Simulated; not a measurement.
Worked example: the enthalpy of C4H9NO → C3H5NO + CH4

Species: C4H9NO (isobutyramide) `CC(C)C(N)=O`, singlet; C3H5NO (acrylamide) `C=CC(N)=O`, singlet; CH4 `C`, singlet. 

Shapes, held fixed at every level: PBE0-D4/def2-TZVP. Flexible molecules stand in one conformer, not always the lowest. Programs: an electronic-structure code. The zero-point and thermal terms to 298 K, harmonic and unscaled (PBE0-D4/def2-TZVP), stand in the table.

At MP2/def2-SVP; 1 Eh = 2625.50 kJ/mol:

| species | energy (Eh) | H(298 K) − E (kJ/mol) | tabulated ΔfH (kJ/mol) |
| --- | --- | --- | --- |
| C4H9NO | -286.749780 | 366.1 | -282.6 |
| C3H5NO | -246.376962 | 225.5 | -130.2 |
| CH4 | -40.330457 | 127.4 | -74.5 |

Work out the reaction enthalpy at 298 K from the calculation and from the table of heats.


1. Electronic: (-246.376962) + (-40.330457) − [(-286.749780)] = 0.042361 Eh = +111.2 kJ/mol.
2. Zero-point and thermal: (225.5) + (127.4) − [(366.1)] = -13.2 kJ/mol.
3. Computed ΔH = +98.0 kJ/mol.
4. From the heats of formation (Active Thermochemical Tables, CRC Handbook of Chemistry and Physics): (-130.2) + (-74.5) − [(-282.6)] = +77.9 kJ/mol.
5. Computed less tabulated: +20.1 kJ/mol. Tabulated heats carry uncertainties of their own.

Run times: 6 timed runs behind this (inputs of 5 to 15 atoms) took 0.2 s to 1.8 min of wall time each (median 3.6 s), on 2 to 4 threads of AMD EPYC 7R13 or Arm Neoverse V1 (where recorded), plus one NVIDIA H100 GPU for 2 of the runs. Some hosts and some GPUs were shared with other jobs. The program was a development build.
